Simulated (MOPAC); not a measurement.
# C4H11N (N-isopropylmethylamine): MNDOD

Aim: the adiabatic ionisation energy of C4H11N (N-isopropylmethylamine) at MNDOD, from 2 runs. 

The results are computed with MOPAC 23.2.5.

9 further runs of the same task are left out: 1 that didn't finish, 8 set aside as unsound or not needed.

**1. The molecule**

The species is C4H11N (16 atoms), meant as a singlet with charge 0. SMILES: `CNC(C)C`. All atoms were displaced at random from a relaxed shape. The run starts from this shape.

Bond lengths: C1–N2 1.451 Å, N2–C3 1.437 Å, C3–C4 1.511 Å, C3–C5 1.534 Å, C1–H6 1.097 Å, C1–H7 1.094 Å, C1–H8 1.114 Å, N2–H9 1.009 Å, C3–H10 1.094 Å, C4–H11 1.090 Å, C4–H12 1.088 Å, C4–H13 1.121 Å, C5–H14 1.078 Å, C5–H15 1.097 Å, C5–H16 1.105 Å. Some angles: C1–N2–C3 117.1°, N2–C3–C4 109.7°, N2–C3–C5 114.1°, C4–C3–C5 110.1°, C1–N2–H9 109.6°, C3–N2–H9 109.7°, N2–C1–H6 110.7°, N2–C1–H7 108.2°, N2–C1–H8 114.8°, N2–C3–H10 105.6°.

**2. A geometry optimisation at MNDOD**

Contents of calc.mop:

```
MNDOD PRECISE MULLIK DISP EF CYCLES=300 GNORM=0.01 AUX(PRECISION=6) THREADS=1
C4H11N charge 0
CNC(C)C
C     -0.277148 1     2.015046 1     0.279816 1
N      0.314402 1     0.762008 1     0.710274 1
C      0.361473 1    -0.305474 1    -0.251068 1
C      1.146428 1    -1.466330 1     0.315353 1
C     -1.016719 1    -0.782424 1    -0.727018 1
H     -0.198412 1     2.773409 1     1.068981 1
H      0.278989 1     2.373200 1    -0.591921 1
H     -1.343471 1     1.944004 1    -0.035968 1
H     -0.143925 1     0.443347 1     1.551230 1
H      0.892276 1     0.100889 1    -1.116662 1
H      1.253008 1    -2.269549 1    -0.413670 1
H      0.664211 1    -1.872224 1     1.202188 1
H      2.167722 1    -1.108039 1     0.605954 1
H     -0.911568 1    -1.545238 1    -1.481079 1
H     -1.600269 1     0.033679 1    -1.171102 1
H     -1.584179 1    -1.198033 1     0.125771 1
```

Started as:

```sh
$ mopac calc.mop
```

calc.out:

```text
MOPAC v23.2.5
MNDOD CALCULATION RESULTS

 *  MNDOD      - The MNDOD Hamiltonian to be used
 *  PRECISE    - TIGHTER CRITERIA TO BE USED
 *  EF         - USE EF ROUTINE FOR MINIMUM SEARCH
 *  THREADS=1  - MULTI-THREADING NOT USED
 *  CYCLES=    - DO A MAXIMUM OF 300 STEPS
 *  GNORM      - EXIT WHEN GRADIENT NORM DROPS BELOW 0.010
 *  AUX        - OUTPUT AUXILIARY INFORMATION
 *  DISP       - PRINT DISPERSION AND HYDROGEN BOND ENERGIES
 *  MULLIK     - THE MULLIKEN ANALYSIS TO BE PERFORMED
MNDOD PRECISE MULLIK DISP EF CYCLES=300 GNORM=0.01 AUX(PRECISION=6) THREADS=1
 C4H11N charge 0
 CNC(C)C
   ATOM   CHEMICAL          X               Y               Z
  NUMBER   SYMBOL      (ANGSTROMS)     (ANGSTROMS)     (ANGSTROMS)

     1       C         -0.27714800  *   2.01504600  *   0.27981600  *
     2       N          0.31440200  *   0.76200800  *   0.71027400  *
     3       C          0.36147300  *  -0.30547400  *  -0.25106800  *
     4       C          1.14642800  *  -1.46633000  *   0.31535300  *
     5       C         -1.01671900  *  -0.78242400  *  -0.72701800  *
     6       H         -0.19841200  *   2.77340900  *   1.06898100  *
     7       H          0.27898900  *   2.37320000  *  -0.59192100  *
     8       H         -1.34347100  *   1.94400400  *  -0.03596800  *
     9       H         -0.14392500  *   0.44334700  *   1.55123000  *
    10       H          0.89227600  *   0.10088900  *  -1.11666200  *
    11       H          1.25300800  *  -2.26954900  *  -0.41367000  *
    12       H          0.66421100  *  -1.87222400  *   1.20218800  *
    13       H          2.16772200  *  -1.10803900  *   0.60595400  *
    14       H         -0.91156800  *  -1.54523800  *  -1.48107900  *
    15       H         -1.60026900  *   0.03367900  *  -1.17110200  *
    16       H         -1.58417900  *  -1.19803300  *   0.12577100  *

          CARTESIAN COORDINATES

    NO.       ATOM           X           Y           Z

     1         C         -0.2771      2.0150      0.2798
     2         N          0.3144      0.7620      0.7103
     3         C          0.3615     -0.3055     -0.2511
     4         C          1.1464     -1.4663      0.3154
     5         C         -1.0167     -0.7824     -0.7270
     6         H         -0.1984      2.7734      1.0690
     7         H          0.2790      2.3732     -0.5919
     8         H         -1.3435      1.9440     -0.0360
     9         H         -0.1439      0.4433      1.5512
    10         H          0.8923      0.1009     -1.1167
    11         H          1.2530     -2.2695     -0.4137
    12         H          0.6642     -1.8722      1.2022
    13         H          2.1677     -1.1080      0.6060
    14         H         -0.9116     -1.5452     -1.4811
    15         H         -1.6003      0.0337     -1.1711
    16         H         -1.5842     -1.1980      0.1258

           Empirical Formula: C4 H11 N  =    16 atoms

      MOLECULAR POINT GROUP   :   C1

      RHF CALCULATION, NO. OF DOUBLY OCCUPIED LEVELS = 16

          Geometry optimization using EF

          DIAGONAL MATRIX USED AS START HESSIAN

 CYCLE:     1 TIME:   0.008 TIME LEFT:  2.00D  GRAD.:    92.194 HEAT: -7.937579
 CYCLE:     2 TIME:   0.008 TIME LEFT:  2.00D  GRAD.:    98.069 HEAT: -9.416016
 CYCLE:     3 TIME:   0.000 TIME LEFT:  2.00D  GRAD.:    37.083 HEAT: -11.44544
 CYCLE:     4 TIME:   0.008 TIME LEFT:  2.00D  GRAD.:    37.425 HEAT: -11.72531
 CYCLE:     5 TIME:   0.000 TIME LEFT:  2.00D  GRAD.:    24.785 HEAT: -12.25489
 CYCLE:     6 TIME:   0.008 TIME LEFT:  2.00D  GRAD.:    47.411 HEAT: -12.32213
 CYCLE:     7 TIME:   0.000 TIME LEFT:  2.00D  GRAD.:    31.770 HEAT: -12.77270
 CYCLE:     8 TIME:   0.008 TIME LEFT:  2.00D  GRAD.:    20.247 HEAT: -12.98783
 CYCLE:     9 TIME:   0.000 TIME LEFT:  2.00D  GRAD.:    19.854 HEAT: -13.07937
 CYCLE:    10 TIME:   0.008 TIME LEFT:  2.00D  GRAD.:    13.081 HEAT: -13.21356
 CYCLE:    11 TIME:   0.000 TIME LEFT:  2.00D  GRAD.:    20.418 HEAT: -13.21436
 CYCLE:    12 TIME:   0.000 TIME LEFT:  2.00D  GRAD.:    16.348 HEAT: -13.30324
 CYCLE:    13 TIME:   0.008 TIME LEFT:  2.00D  GRAD.:     8.795 HEAT: -13.37044
 CYCLE:    14 TIME:   0.000 TIME LEFT:  2.00D  GRAD.:    12.316 HEAT: -13.37982
 CYCLE:    15 TIME:   0.008 TIME LEFT:  2.00D  GRAD.:    10.889 HEAT: -13.41689
 CYCLE:    16 TIME:   0.000 TIME LEFT:  2.00D  GRAD.:    11.920 HEAT: -13.42581
 CYCLE:    17 TIME:   0.008 TIME LEFT:  2.00D  GRAD.:     3.443 HEAT: -13.48007
 CYCLE:    18 TIME:   0.000 TIME LEFT:  2.00D  GRAD.:     6.737 HEAT: -13.49402
 CYCLE:    19 TIME:   0.008 TIME LEFT:  2.00D  GRAD.:     6.119 HEAT: -13.52278
 CYCLE:    20 TIME:   0.000 TIME LEFT:  2.00D  GRAD.:     8.143 HEAT: -13.53936
 CYCLE:    21 TIME:   0.000 TIME LEFT:  2.00D  GRAD.:     4.930 HEAT: -13.57707
 CYCLE:    22 TIME:   0.008 TIME LEFT:  2.00D  GRAD.:     9.617 HEAT: -13.58896
 CYCLE:    23 TIME:   0.000 TIME LEFT:  2.00D  GRAD.:     6.624 HEAT: -13.63029
 CYCLE:    24 TIME:   0.000 TIME LEFT:  2.00D  GRAD.:     4.452 HEAT: -13.65331
 CYCLE:    25 TIME:   0.008 TIME LEFT:  2.00D  GRAD.:     4.557 HEAT: -13.67037
 CYCLE:    26 TIME:   0.000 TIME LEFT:  2.00D  GRAD.:     3.763 HEAT: -13.68782
 CYCLE:    27 TIME:   0.000 TIME LEFT:  2.00D  GRAD.:     3.061 HEAT: -13.70270
 CYCLE:    28 TIME:   0.008 TIME LEFT:  2.00D  GRAD.:     3.792 HEAT: -13.73632
 CYCLE:    29 TIME:   0.000 TIME LEFT:  2.00D  GRAD.:     4.059 HEAT: -13.75682
 CYCLE:    30 TIME:   0.000 TIME LEFT:  2.00D  GRAD.:     4.229 HEAT: -13.80651
 CYCLE:    31 TIME:   0.008 TIME LEFT:  2.00D  GRAD.:     3.358 HEAT: -13.83996
 CYCLE:    32 TIME:   0.000 TIME LEFT:  2.00D  GRAD.:     1.921 HEAT: -13.85226
 CYCLE:    33 TIME:   0.008 TIME LEFT:  2.00D  GRAD.:     1.759 HEAT: -13.85809
 CYCLE:    34 TIME:   0.000 TIME LEFT:  2.00D  GRAD.:     1.386 HEAT: -13.86228
 CYCLE:    35 TIME:   0.000 TIME LEFT:  2.00D  GRAD.:     1.050 HEAT: -13.86573
 CYCLE:    36 TIME:   0.008 TIME LEFT:  2.00D  GRAD.:     1.025 HEAT: -13.86804
 CYCLE:    37 TIME:   0.000 TIME LEFT:  2.00D  GRAD.:     1.149 HEAT: -13.87060
 CYCLE:    38 TIME:   0.000 TIME LEFT:  2.00D  GRAD.:     1.256 HEAT: -13.87367
 CYCLE:    39 TIME:   0.008 TIME LEFT:  2.00D  GRAD.:     1.305 HEAT: -13.87691
 CYCLE:    40 TIME:   0.000 TIME LEFT:  2.00D  GRAD.:     1.397 HEAT: -13.88057
 CYCLE:    41 TIME:   0.000 TIME LEFT:  2.00D  GRAD.:     1.490 HEAT: -13.88478
 CYCLE:    42 TIME:   0.008 TIME LEFT:  2.00D  GRAD.:     1.409 HEAT: -13.88884
 CYCLE:    43 TIME:   0.000 TIME LEFT:  2.00D  GRAD.:     1.235 HEAT: -13.89244
 CYCLE:    44 TIME:   0.008 TIME LEFT:  2.00D  GRAD.:     1.255 HEAT: -13.89603
 CYCLE:    45 TIME:   0.000 TIME LEFT:  2.00D  GRAD.:     1.589 HEAT: -13.90070
 CYCLE:    46 TIME:   0.000 TIME LEFT:  2.00D  GRAD.:     2.104 HEAT: -13.90744
 CYCLE:    47 TIME:   0.008 TIME LEFT:  2.00D  GRAD.:     2.418 HEAT: -13.91891
 CYCLE:    48 TIME:   0.000 TIME LEFT:  2.00D  GRAD.:     2.262 HEAT: -13.92915
 CYCLE:    49 TIME:   0.008 TIME LEFT:  2.00D  GRAD.:     2.243 HEAT: -13.94150
 CYCLE:    50 TIME:   0.000 TIME LEFT:  2.00D  GRAD.:     2.129 HEAT: -13.94897
 CYCLE:    51 TIME:   0.008 TIME LEFT:  2.00D  GRAD.:     1.908 HEAT: -13.95544
 CYCLE:    52 TIME:   0.000 TIME LEFT:  2.00D  GRAD.:     1.175 HEAT: -13.95906
 CYCLE:    53 TIME:   0.000 TIME LEFT:  2.00D  GRAD.:     0.839 HEAT: -13.96068
 CYCLE:    54 TIME:   0.008 TIME LEFT:  2.00D  GRAD.:     0.874 HEAT: -13.96131
 CYCLE:    55 TIME:   0.000 TIME LEFT:  2.00D  GRAD.:     0.599 HEAT: -13.96215
 CYCLE:    56 TIME:   0.008 TIME LEFT:  2.00D  GRAD.:     0.643 HEAT: -13.96320
 CYCLE:    57 TIME:   0.000 TIME LEFT:  2.00D  GRAD.:     0.801 HEAT: -13.96430
 CYCLE:    58 TIME:   0.000 TIME LEFT:  2.00D  GRAD.:     1.054 HEAT: -13.96594
 CYCLE:    59 TIME:   0.008 TIME LEFT:  2.00D  GRAD.:     1.156 HEAT: -13.96816
 CYCLE:    60 TIME:   0.000 TIME LEFT:  2.00D  GRAD.:     2.103 HEAT: -13.97616
 CYCLE:    61 TIME:   0.008 TIME LEFT:  2.00D  GRAD.:     1.508 HEAT: -13.97953
 CYCLE:    62 TIME:   0.000 TIME LEFT:  2.00D  GRAD.:     1.097 HEAT: -13.98349
 CYCLE:    63 TIME:   0.000 TIME LEFT:  2.00D  GRAD.:     1.224 HEAT: -13.98711
 CYCLE:    64 TIME:   0.008 TIME LEFT:  2.00D  GRAD.:     1.549 HEAT: -13.99115
 CYCLE:    65 TIME:   0.000 TIME LEFT:  2.00D  GRAD.:     1.460 HEAT: -13.99486
 CYCLE:    66 TIME:   0.000 TIME LEFT:  2.00D  GRAD.:     1.537 HEAT: -13.99757
 CYCLE:    67 TIME:   0.008 TIME LEFT:  2.00D  GRAD.:     0.877 HEAT: -13.99933
 CYCLE:    68 TIME:   0.000 TIME LEFT:  2.00D  GRAD.:     0.842 HEAT: -14.00079
 CYCLE:    69 TIME:   0.008 TIME LEFT:  2.00D  GRAD.:     0.611 HEAT: -14.00186
 CYCLE:    70 TIME:   0.000 TIME LEFT:  2.00D  GRAD.:     0.412 HEAT: -14.00230
 CYCLE:    71 TIME:   0.000 TIME LEFT:  2.00D  GRAD.:     0.260 HEAT: -14.00250
 CYCLE:    72 TIME:   0.008 TIME LEFT:  2.00D  GRAD.:     0.203 HEAT: -14.00260
 CYCLE:    73 TIME:   0.000 TIME LEFT:  2.00D  GRAD.:     0.197 HEAT: -14.00267
 CYCLE:    74 TIME:   0.008 TIME LEFT:  2.00D  GRAD.:     0.169 HEAT: -14.00271
 CYCLE:    75 TIME:   0.000 TIME LEFT:  2.00D  GRAD.:     0.138 HEAT: -14.00274
 CYCLE:    76 TIME:   0.000 TIME LEFT:  2.00D  GRAD.:     0.109 HEAT: -14.00276
 CYCLE:    77 TIME:   0.008 TIME LEFT:  2.00D  GRAD.:     0.082 HEAT: -14.00278
 CYCLE:    78 TIME:   0.000 TIME LEFT:  2.00D  GRAD.:     0.070 HEAT: -14.00279
 CYCLE:    79 TIME:   0.000 TIME LEFT:  2.00D  GRAD.:     0.071 HEAT: -14.00280
 CYCLE:    80 TIME:   0.008 TIME LEFT:  2.00D  GRAD.:     0.072 HEAT: -14.00281
 CYCLE:    81 TIME:   0.000 TIME LEFT:  2.00D  GRAD.:     0.072 HEAT: -14.00282
 CYCLE:    82 TIME:   0.000 TIME LEFT:  2.00D  GRAD.:     0.172 HEAT: -14.00282
 CYCLE:    83 TIME:   0.008 TIME LEFT:  2.00D  GRAD.:     0.097 HEAT: -14.00283
 CYCLE:    84 TIME:   0.000 TIME LEFT:  2.00D  GRAD.:     0.094 HEAT: -14.00284
 CYCLE:    85 TIME:   0.000 TIME LEFT:  2.00D  GRAD.:     0.054 HEAT: -14.00286
 CYCLE:    86 TIME:   0.008 TIME LEFT:  2.00D  GRAD.:     0.246 HEAT: -14.00280
 CYCLE:    87 TIME:   0.000 TIME LEFT:  2.00D  GRAD.:     0.083 HEAT: -14.00291
 CYCLE:    88 TIME:   0.008 TIME LEFT:  2.00D  GRAD.:     0.270 HEAT: -14.00279
 CYCLE:    89 TIME:   0.000 TIME LEFT:  2.00D  GRAD.:     0.067 HEAT: -14.00293
 CYCLE:    90 TIME:   0.000 TIME LEFT:  2.00D  GRAD.:     0.260 HEAT: -14.00272
 CYCLE:    91 TIME:   0.008 TIME LEFT:  2.00D  GRAD.:     0.077 HEAT: -14.00296
 CYCLE:    92 TIME:   0.000 TIME LEFT:  2.00D  GRAD.:     0.109 HEAT: -14.00296
 CYCLE:    93 TIME:   0.008 TIME LEFT:  2.00D  GRAD.:     0.080 HEAT: -14.00297
 CYCLE:    94 TIME:   0.000 TIME LEFT:  2.00D  GRAD.:     0.505 HEAT: -14.00282
 CYCLE:    95 TIME:   0.000 TIME LEFT:  2.00D  GRAD.:     0.058 HEAT: -14.00301
 CYCLE:    96 TIME:   0.008 TIME LEFT:  2.00D  GRAD.:     0.072 HEAT: -14.00298
 CYCLE:    97 TIME:   0.000 TIME LEFT:  2.00D  GRAD.:     0.015 HEAT: -14.00300
 CYCLE:    98 TIME:   0.008 TIME LEFT:  2.00D  GRAD.:     0.399 HEAT: -14.00262
 CYCLE:    99 TIME:   0.000 TIME LEFT:  2.00D  GRAD.:     0.072 HEAT: -14.00301
 CYCLE:   100 TIME:   0.000 TIME LEFT:  2.00D  GRAD.:     0.136 HEAT: -14.00293
 CYCLE:   101 TIME:   0.008 TIME LEFT:  2.00D  GRAD.:     0.018 HEAT: -14.00300
 CYCLE:   102 TIME:   0.000 TIME LEFT:  2.00D  GRAD.:     1.272 HEAT: -13.99654
 CYCLE:   103 TIME:   0.008 TIME LEFT:  2.00D  GRAD.:     0.096 HEAT: -14.00301
 CYCLE:   104 TIME:   0.000 TIME LEFT:  2.00D  GRAD.:     0.044 HEAT: -14.00301
 CYCLE:   105 TIME:   0.000 TIME LEFT:  2.00D  GRAD.:     0.083 HEAT: -14.00300
 CYCLE:   106 TIME:   0.008 TIME LEFT:  2.00D  GRAD.:     0.013 HEAT: -14.00301

 HEAT OF FORMATION IS ESSENTIALLY STATIONARY

 -------------------------------------------------------------------------------
 MNDOD PRECISE MULLIK DISP EF CYCLES=300 GNORM=0.01 AUX(PRECISION=6) THREADS=1
 C4H11N charge 0
 CNC(C)C

     GEOMETRY OPTIMISED USING EIGENVECTOR FOLLOWING (EF).
     SCF FIELD WAS ACHIEVED

                              MNDOD CALCULATION

          FINAL HEAT OF FORMATION =        -14.00301 KCAL/MOL =     -58.58860 KJ/MOL

          TOTAL ENERGY            =     -20190.79901 KCAL/MOL = ELECTRONIC ENERGY + CORE-CORE REPULSION
          ENERGY OF ATOMS         =      20176.79600 KCAL/MOL
                              SUM =        -14.00301 KCAL/MOL
          DISPERSION ENERGY       =          0.00000 KCAL/MOL
                              SUM =        -14.00301 KCAL/MOL = FINAL HEAT OF FORMATION

          TOTAL ENERGY            =       -875.53875 EV
          ELECTRONIC ENERGY       =      -3528.97848 EV
          CORE-CORE REPULSION     =       2653.43973 EV
          COSMO AREA              =        130.78 SQUARE ANGSTROMS
          COSMO VOLUME            =        119.99 CUBIC ANGSTROMS

          GRADIENT NORM           =          0.01308          =       0.00327 PER ATOM
          IONIZATION POTENTIAL    =          9.920317 EV
          HOMO LUMO ENERGIES (EV) =         -9.920  3.025
          NO. OF FILLED LEVELS    =         16
          MOLECULAR WEIGHT        =         73.1376         POINT GROUP:  C1

          MOLECULAR DIMENSIONS (Angstroms)

            Atom       Atom       Distance
            H    11    H     6     5.45950
            H    13    H    15     4.18451
            H     7    H    16     2.98799

          SCF CALCULATIONS        =        113

          WALL-CLOCK TIME         =      0.336 SECONDS
          COMPUTATION TIME        =      0.219 SECONDS

   ATOM   CHEMICAL          X               Y               Z
  NUMBER   SYMBOL      (ANGSTROMS)     (ANGSTROMS)     (ANGSTROMS)

     1       C         -0.12993435  *   2.10626517  *   0.29947391  *
     2       N          0.16228945  *   0.74732474  *   0.75067118  *
     3       C          0.26821901  *  -0.32671697  *  -0.25687692  *
     4       C          1.22839961  *  -1.41036342  *   0.29089920  *
     5       C         -1.08678903  *  -0.91592708  *  -0.71744740  *
     6       H         -0.11548191  *   2.78485656  *   1.18328100  *
     7       H          0.65002347  *   2.45445573  *  -0.41383998  *
     8       H         -1.12338975  *   2.22774821  *  -0.19629105  *
     9       H         -0.49098461  *   0.48818732  *   1.47417444  *
    10       H          0.76040917  *   0.10249304  *  -1.17144635  *
    11       H          1.41665461  *  -2.18315224  *  -0.48334047  *
    12       H          0.82302481  *  -1.92502581  *   1.18534441  *
    13       H          2.21035028  *  -0.97562544  *   0.56613930  *
    14       H         -0.92719684  *  -1.69830245  *  -1.48733501  *
    15       H         -1.73472660  *  -0.14099263  *  -1.17518789  *
    16       H         -1.65460514  *  -1.37836147  *   0.11519886  *

                             CARTESIAN COORDINATES

   1    C       -0.129934350     2.106265172     0.299473909
   2    N        0.162289445     0.747324741     0.750671178
   3    C        0.268219009    -0.326716965    -0.256876915
   4    C        1.228399611    -1.410363419     0.290899197
   5    C       -1.086789030    -0.915927079    -0.717447395
   6    H       -0.115481909     2.784856556     1.183280998
   7    H        0.650023473     2.454455729    -0.413839980
   8    H       -1.123389745     2.227748214    -0.196291050
   9    H       -0.490984608     0.488187324     1.474174444
  10    H        0.760409167     0.102493037    -1.171446349
  11    H        1.416654611    -2.183152242    -0.483340468
  12    H        0.823024810    -1.925025812     1.185344413
  13    H        2.210350281    -0.975625443     0.566139304
  14    H       -0.927196838    -1.698302446    -1.487335012
  15    H       -1.734726601    -0.140992632    -1.175187889
  16    H       -1.654605136    -1.378361472     0.115198861

           Empirical Formula: C4 H11 N  =    16 atoms

      MOLECULAR POINT GROUP   :   C1

                  EIGENVALUES
 -39.40825 -33.66201 -29.34420 -26.40472 -22.03181 -16.93299 -16.28407 -15.01686
 -14.71449 -13.98259 -13.82115 -13.59253 -12.99480 -12.68531 -12.33081  -9.92032
   3.02450   3.41468   3.78510   3.99289   4.07363   4.11093   4.34911   4.44495
   4.56287   4.99074   5.22206   5.51596   5.81365   6.33812   6.38800

              NET ATOMIC CHARGES AND DIPOLE CONTRIBUTIONS

  ATOM NO.   TYPE          CHARGE      No. of ELECS.   s-Pop       p-Pop
    1          C           0.156564        3.8434     1.22071     2.62273
    2          N          -0.350051        5.3501     1.59881     3.75124
    3          C           0.060414        3.9396     1.22209     2.71749
    4          C           0.042433        3.9576     1.22274     2.73483
    5          C           0.005538        3.9945     1.22703     2.76743
    6          H          -0.000685        1.0007     1.00068
    7          H           0.002170        0.9978     0.99783
    8          H          -0.037904        1.0379     1.03790
    9          H           0.116559        0.8834     0.88344
   10          H           0.018711        0.9813     0.98129
   11          H          -0.011932        1.0119     1.01193
   12          H          -0.004855        1.0049     1.00485
   13          H           0.007916        0.9921     0.99208
   14          H           0.001202        0.9988     0.99880
   15          H          -0.004099        1.0041     1.00410
   16          H          -0.001983        1.0020     1.00198
 DIPOLE           X         Y         Z       TOTAL
 POINT-CHG.    -0.038    -0.047    -0.289     0.295
 HYBRID        -0.959    -0.077    -0.252     0.995
 SUM           -0.997    -0.123    -0.540     1.141

          ATOMIC ORBITAL ELECTRON POPULATIONS

     Atom    s        px        py        pz
    1  C   1.22071   0.88842   0.83013   0.90418
    2  N   1.59881   1.55710   1.03660   1.15754
    3  C   1.22209   0.93492   0.89302   0.88955
    4  C   1.22274   0.92132   0.90272   0.91080
    5  C   1.22703   0.92117   0.92329   0.92297
    6  H   1.00068
    7  H   0.99783
    8  H   1.03790
    9  H   0.88344
   10  H   0.98129
   11  H   1.01193
   12  H   1.00485
   13  H   0.99208
   14  H   0.99880
   15  H   1.00410
   16  H   1.00198

           MULLIKEN POPULATION ANALYSIS

        MULLIKEN POPULATIONS AND CHARGES

      NO.  ATOM   POPULATION      CHARGE
        1    C     3.899198      0.100802
        2    N     5.443232     -0.443232
        3    C     3.957859      0.042141
        4    C     4.033872     -0.033872
        5    C     4.075489     -0.075489
        6    H     0.972101      0.027899
        7    H     0.968856      0.031144
        8    H     1.014304     -0.014304
        9    H     0.836868      0.163132
       10    H     0.950540      0.049460
       11    H     0.986191      0.013809
       12    H     0.977911      0.022089
       13    H     0.962046      0.037954
       14    H     0.970587      0.029413
       15    H     0.976559      0.023441
       16    H     0.974386      0.025614

          Chemical-Potential Equalization

          Energy                    =                  NaN   kcal/mol
          Pot(1)                    =                  NaN   eV
          Dipole correction(1)      =                  NaN   au

 *                    *
 * JOB ENDED NORMALLY *
 *                    *

 TOTAL JOB TIME:             0.34 SECONDS

 == MOPAC DONE ==
```

It took 0.36 s on 1 thread of Arm Neoverse V2, shared host.

The path in brief:

| step | energy from the first frame kept (eV) | largest force (eV/Å) |
| --- | --- | --- |
| 0 | 0.0000 | 2.0734 |
| 5 | -0.1901 | 1.1837 |
| 10 | -0.2288 | 0.5005 |
| 15 | -0.2380 | 0.2454 |
| 20 | -0.2446 | 0.0836 |
| 25 | -0.2494 | 0.0771 |
| 30 | -0.2560 | 0.0593 |
| 35 | -0.2572 | 0.0240 |
| 40 | -0.2579 | 0.0284 |
| 45 | -0.2589 | 0.0361 |
| 50 | -0.2610 | 0.0423 |
| 55 | -0.2613 | 0.0118 |
| 60 | -0.2620 | 0.0283 |
| 65 | -0.2628 | 0.0303 |
| 70 | -0.2630 | 0.0050 |
| 75 | -0.2630 | 0.0026 |
| 80 | -0.2630 | 0.0015 |
| 85 | -0.2630 | 0.0067 |
| 90 | -0.2630 | 0.0018 |
| 95 | -0.2630 | 0.0019 |
| 100 | -0.2630 | 0.0004 |
| 105 | -0.2630 | 0.0003 |

After the run. Bond lengths: C1–N2 1.461 Å, N2–C3 1.476 Å, C3–C4 1.548 Å, C3–C5 1.548 Å, C1–H6 1.114 Å, C1–H7 1.113 Å, C1–H8 1.117 Å, N2–H9 1.009 Å, C3–H10 1.124 Å, C4–H11 1.110 Å, C4–H12 1.109 Å, C4–H13 1.109 Å, C5–H14 1.109 Å, C5–H15 1.109 Å, C5–H16 1.109 Å. Some angles: C1–N2–C3 118.7°, N2–C3–C4 108.2°, N2–C3–C5 114.7°, C4–C3–C5 112.4°, C1–N2–H9 109.3°, C3–N2–H9 110.4°, N2–C1–H6 108.6°, N2–C1–H7 110.4°, N2–C1–H8 114.6°, N2–C3–H10 108.0°.

(Continued in part 2 of 2.)
